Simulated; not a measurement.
Chalcopyrite AgGaSe2 was calculated with r²SCAN+rVV10 (PAW).

Run with plane-wave cutoff 560 eV, 8×8×8 k mesh, Fermi–Dirac smearing 0.01 eV, no spin polarisation, scalar-relativistic PAW data made under PBE.

Energies at three volumes about the minimum:

```json
[
 {"V (Å³/atom)": "23.982", "E − E_lowest (meV/atom)": "1.93"},
 {"V (Å³/atom)": "24.471", "E − E_lowest (meV/atom)": "0.00"},
 {"V (Å³/atom)": "24.961", "E − E_lowest (meV/atom)": "1.78"}
]
```

**Question.** Fit a parabola by hand: where is the minimum, and what is the bulk modulus?

**Answer.** Slopes: (0.00 − 1.93)/(24.471 − 23.982) = -3.947 and (1.78 − 0.00)/(24.961 − 24.471) = 3.633 meV/Å³. Curvature E″ = 2 × (3.633 − (-3.947))/(24.961 − 23.982) = 15.485 meV/Å⁶. From the middle of the first interval, the slope vanishes at V0 = 24.2265 − (-3.947)/15.485 = 24.481 Å³/atom. B = V0 E″ = 24.481 × 15.485 meV/Å³ × 0.1602 GPa per meV/Å³ = 60.7 GPa. The full Birch–Murnaghan fit to all volumes gives V0 = 24.471 Å³/atom and B0 = 60.6 GPa.

Shape and atoms are relaxed at each volume.

Note: the bulk modulus comes from volumes at which shape and atoms were relaxed.
